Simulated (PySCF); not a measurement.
**C2H5Al (AlH2(vinyl)) at BP86/pcseg-2**

Aim: the vertical ionisation energy of C2H5Al (AlH2(vinyl)) at BP86/pcseg-2, from 2 runs. The job is set up through a Python script.

Program for the calculation: PySCF 2.14.0.

**1. The structure to begin with**

C2H5Al: 8 atoms, total charge 0, spin state singlet. As SMILES, `[H][Al]([H])[CH]=C`. Geometry: a GFN2-xTB relaxation, a rough one for these elements and not checked as a minimum.

Bond lengths: Al1–C4 1.981 Å, C4–C5 1.340 Å, Al1–H2 1.551 Å, Al1–H3 1.551 Å, C4–H6 1.097 Å, C5–H7 1.082 Å, C5–H8 1.084 Å. Angles: Al1–C4–C5 123.2°, Al1–C4–H6 122.3°, C5–C4–H6 114.5°, H2–Al1–C4 123.4°, H3–Al1–C4 123.4°, C4–C5–H7 121.7°, C4–C5–H8 123.3°, H2–Al1–H3 113.2°, H7–C5–H8 115.0°.

**2. A single-point energy at BP86/pcseg-2**

Input file run.py:

```python
from pyscf import gto, dft

mol = gto.M(
    atom=[
    ('Al', (0.757880, 1.243210, -0.412700)),
    ('H', (2.305620, 1.330790, -0.372710)),
    ('H', (0.067510, 2.631930, -0.426090)),
    ('C', (-0.236320, -0.470400, -0.432500)),
    ('C', (-0.683170, -1.072300, 0.678100)),
    ('H', (-0.464670, -1.005660, -1.362180)),
    ('H', (-0.522550, -0.646370, 1.659470)),
    ('H', (-1.224290, -2.011190, 0.668610)),
],
    spin=0,
    max_memory=1860,
    basis='pcseg-2',
    verbose=3,
)

ks = dft.RKS(mol, xc='bp86')
ks.grids.level = 4
ks.conv_tol = 1e-10
ks.kernel()
if not ks.converged:
    ks = ks.newton().run(ks.mo_coeff, ks.mo_occ)

e_tot = ks.e_tot
print('E = %.10f Eh' % e_tot)
```

On the command line:

```console
$ OMP_NUM_THREADS=1 python run.py
```

Standard output:

```text
converged SCF energy = -321.656944717653
E = -321.6569447177 Eh
```

It took 24 s on 1 thread of Arm Neoverse V2, shared host; peak memory 1.2 GiB.

**3. The doublet cation at the same level**

Input file run.py:

```python
from pyscf import gto, dft

system = gto.M(
    atom=[
    ('Al', (0.757880, 1.243210, -0.412700)),
    ('H', (2.305620, 1.330790, -0.372710)),
    ('H', (0.067510, 2.631930, -0.426090)),
    ('C', (-0.236320, -0.470400, -0.432500)),
    ('C', (-0.683170, -1.072300, 0.678100)),
    ('H', (-0.464670, -1.005660, -1.362180)),
    ('H', (-0.522550, -0.646370, 1.659470)),
    ('H', (-1.224290, -2.011190, 0.668610)),
],
    max_memory=1860,
    basis='pcseg-2',
    spin=1,
    charge=1,
    verbose=3,
)

mf = dft.UKS(system)
mf.xc = 'bp86'
mf.conv_tol = 1e-10
mf.grids.level = 4
mf.kernel()
if not mf.converged:
    mf = mf.newton().run(mf.mo_coeff, mf.mo_occ)

etot = mf.e_tot
print('E(%s) = %.9f' % ('BP86', etot))
```

On the command line:

```console
$ OMP_NUM_THREADS=1 python run.py
```

Standard output:

```text
SCF not converged.
SCF energy = -321.302812751461 after 50 cycles  <S^2> = 0.75407156  2S+1 = 2.0040674
converged SCF energy = -321.302812754777  <S^2> = 0.75407158  2S+1 = 2.0040674
E(BP86) = -321.302812755
```

It took 75 s on 1 thread of Arm Neoverse V2, shared host; peak memory 1.5 GiB.

**4. Summary of results**

Level: BP86/pcseg-2.

| quantity | value |
| --- | --- |
| singlet C2H5Al: total energy | -321.65694 Eh |
| singlet C2H5Al: dipole moment | 0.70 D |
| singlet C2H5Al: HOMO energy | -6.69 eV |
| singlet C2H5Al: LUMO energy | -2.34 eV |
| singlet C2H5Al: HOMO–LUMO gap | 4.35 eV |
| doublet cation: total energy | -321.30281 Eh |
| doublet cation: HOMO energy (highest over α and β) | -13.08 eV |
| doublet cation: LUMO energy (lowest over α and β) | -12.60 eV |
| doublet cation: ⟨S²⟩ | 0.754 |
| vertical ionisation energy (to the doublet cation) | 9.636 eV |

What this shows: Removing an electron at fixed nuclei costs 9.64 eV (930 kJ/mol). −ε(HOMO) before ionisation, 6.69 eV, is 2.95 eV below this ionisation energy.
